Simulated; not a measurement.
Pulling on the Cl1–F2 bond in ClF (multiplicity 1 held). Energies count from the point at 1.641 Å.


Restricted levels (R-, RO-) in cc, def2 and unpolarised 6-31G sets keep to the state of the molecule at rest. Unrestricted levels (U-) break spin symmetry where that is lower. Active spaces are followed from rest. Levels need not reach the same state.

Cores are frozen in the correlated methods.

Codes used: unnamed code (Gaussian orbitals). Values without a source in brackets are computed.

Energies in kcal/mol.

```tsv
R (Å)	R-HF/cc-pV(D+d)Z	U-HF/cc-pV(D+d)Z	U-CCSD(T)/cc-pV(D+d)Z	FIC-MRCISD+Q on CASSCF(14,8)/cc-pV(D+d)Z
1.313	65.4	65.4	78.5	78.7
1.477	9.9	9.9	16.6	16.8
1.641	0.0	0.0	0.0	0.0
1.805	10.3	7.5	3.2	2.4
1.969	28.8	7.5	14.1	11.5
2.215	60.1	4.2	32.0	25.4
2.461	89.0	2.1	40.9	34.5
2.872	127.1	0.6	43.8	40.9
3.282	152.9	0.0	43.6	42.5
3.774	172.0	0.1	43.8	42.8
4.430	185.7	0.2	44.0	42.9
5.251	194.0	0.3	44.0	42.9
6.564	201.1	0.3	44.1	43.0
```

Doubts at one or more of the structures used: a restricted determinant that unrestricted orbitals would lower (R-HF/cc-pV(D+d)Z); a spin-contaminated determinant (U-HF/cc-pV(D+d)Z, U-CCSD(T)/cc-pV(D+d)Z); T1 above 0.05 (U-CCSD(T)/cc-pV(D+d)Z); the program's own flag: other amplitudes (U-CCSD(T)/cc-pV(D+d)Z).

The program is an electronic-structure code.
